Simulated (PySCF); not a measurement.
Work out the structure from these simulated measurements.

Formula: C3H6ClFO.

- Valence photoelectron: vertical ionisation energy: 10.48 eV [ΔSCF CAM-B3LYP/def2-SVPD]
- UV, first state: lowest singlet excitation: 7.41 eV (167 nm, f = 0.022) [TDDFT CAM-B3LYP/def2-SVPD]
- UV, strongest line: among the 10 lowest singlet transitions: S10 at 9.17 eV (135 nm, f = 0.043) [TDDFT CAM-B3LYP/def2-SVPD]
- 13C NMR: chemical shifts (computed TMS as zero) by class: 108.8 (1 C), 80.6 (1 C), 61.0 (1 C) ppm [GIAO KT3/pcSseg-2]
- Triplet: lowest triplet excitation (Tamm–Dancoff): 6.84 eV [TDA CAM-B3LYP/def2-SVPD]
- XPS: Cl2p3/2 206.4, C1s 292.6, C1s 292.8, C1s 294.8, O1s 539.0, F1s 693.2, Cl1s 2829.0 eV [ΔSCF SCAN, pcX-2 on the ionised atom, pcseg-1 elsewhere, spin-free X2C, 2p3/2 from a spin–orbit splitting computed afterwards within the 2p shell]
- Dipole: 2.64 D [CAM-B3LYP/def2-SVPD]
- Rotational structure: rotational constants A, B, C: 6.523, 1.397, 1.205 GHz [PBE0-D3(BJ)/def2-SVP]

The electronic properties come from PySCF, for the isolated species, density fitting. Levels stand in brackets. One conformer (not necessarily the lowest) at the PBE0-D3(BJ)/def2-SVP geometry, without solvent, vibrations or thermal averaging. NMR classes are plain means over equivalent atoms (diastereotopic ones count apart unless rotation or inversion swaps them), as if these changed places fast.

Question: What is the compound? Reason from the data.

Answer: Numbering: `[CH3:1][O:2][CH2:3][C@@H:4]([F:5])[Cl:6]`. Its formula, C3H6ClFO, gives 0 degrees of unsaturation, so no ring and no π bond. 3 carbons fall into 3 classes; from least to most shielded: sp3 C–F carbon [C4] (108.8 ppm), sp3 carbon bound to oxygen [C3] (80.6 ppm), methoxy carbon [C1] (61.0 ppm). The core levels belong to: Cl2p3/2 206.4 eV, chlorine on a fluorinated carbon [Cl6]; C1s 292.6 eV, methoxy carbon [C1]; C1s 292.8 eV, sp3 carbon bound to oxygen [C3]; C1s 294.8 eV, sp3 C–F carbon [C4]; O1s 539.0 eV, ether oxygen [O2]; F1s 693.2 eV, alkyl fluorine [F5]; Cl1s 2829.0 eV, chlorine on a fluorinated carbon [Cl6]. The first electron is taken from the HOMO, whose largest Löwdin shares are 0.58 on the ether oxygen, 0.10 on the methoxy carbon, 0.10 on the sp3 carbon bound to oxygen and 0.05 on a methyl hydrogen. The optimised geometry has point group C1 and is an asymmetric top. Structure: `COC[C@@H](F)Cl`. The assignments are read from this structure; whether some other isomer fits the data as well wasn't checked. The mirror image fits equally.

Shape of the structure used: `[CH3:1][O:2][CH2:3][C@@H:4]([F:5])[Cl:6]`: C1–O2–C3–C4 -176°, O2–C3–C4–F5 66°.

Cost: 4 timed runs behind this (inputs of 12 atoms) needed 39 to 96 s of wall time each, on one thread of Arm Neoverse V2. Of these: PBE0-D3(BJ)/def2-SVP geometry optimisation, 39 s; KT3/pcSseg-2 NMR shielding, 50 s; TDDFT CAM-B3LYP/def2-SVPD, 96 s. Each time covers all that its run computed. The hosts were shared with other jobs, which can slow a run.
